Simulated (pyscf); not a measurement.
Thermochemistry of product channels of F–C•(F)–SiH₂–O–SiH₃ on the doublet surface, in eV, from ωB97M-D3(BJ)/def2-TZVP energies (ideal gas, 1 atm, RRHO with modes under 100 cm⁻¹ raised to 100, one conformer, R ln 2 for chiral ones without a mode under 150 cm⁻¹). Single points on ωB97X-D3(BJ)/def2-SVP structures (PySCF, gas phase).

```tsv
products	ΔE	ΔH(298 K)	ΔG(298 K)	ΔG(1200 K)
F–C(=SiH₂)–O–SiH₃ + F•	+5.08	+5.01	+4.66	[?]
F–C:–SiH₂–F [triplet] + •O–SiH₃	+4.31	+4.17	+3.63	+2.04
```

Task: What belongs in the gaps?

Result: 
- F–C(=SiH₂)–O–SiH₃ + F•, ΔG(1200 K): +3.59

These are energies of the channels, which say nothing of barriers. •O–SiH₃ lies 1.08 eV over its isomer HO–SiH₂• (electronic energy, ωB97M-D3(BJ)). Left out: orbital degeneracy and the spin-orbit lowering of F. The orbital near-degeneracy of the XH₃O or XH₃S radical is left out.
